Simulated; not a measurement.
System: CH4BO (charge 0, doublet). It need not be the lowest isomer of its formula. 
Geometry from a B3LYP-D3(BJ)/def2-TZVP optimisation:
SMILES: C[B]O
```xyz
7

B      0.5676    -0.0665     0.0187
C     -0.5486    -1.1450     0.1935
O      0.4248     1.2418    -0.2120
H     -1.5633    -0.7317     0.1085
H     -0.4355    -1.9341    -0.5543
H     -0.4571    -1.6329     1.1673
H     -0.4890     1.5675    -0.2804
```
Charge 0, spin multiplicity 2.


Wanted: enthalpy of formation at 298 K (from the atomisation energy, B3LYP-D3(BJ)/def2-TZVP harmonic zero-point and thermal terms from the program, and the atoms' enthalpies of formation in the G2/97 table, which holds older values for B and Si; no spin-orbit terms, and no core term in the frozen-core levels), in kJ/mol. Cores are frozen in the correlated levels unless marked. Open shells are spin-unrestricted. No spin-orbit coupling. Non-relativistic. The coupled-cluster limit lacks core correlation, which all-electron functionals hold. CBS marks a two-point X^-3 extrapolation of the correlation energy; Hartree-Fock from the larger set. The bracket is a focal-point correction in the basis named.

| level | program | enthalpy of formation at 298 K (kJ/mol) |
|---|---|---|
| HF/6-31G | unnamed code | 667.7 |

Q: What does RI-MP2/CBS(cc-pVTZ,cc-pVQZ)+[CCSD(T)-MP2]/cc-pVTZ give?

A: -114.8 kJ/mol, so HF/6-31G differs from it by 782.5 kJ/mol.
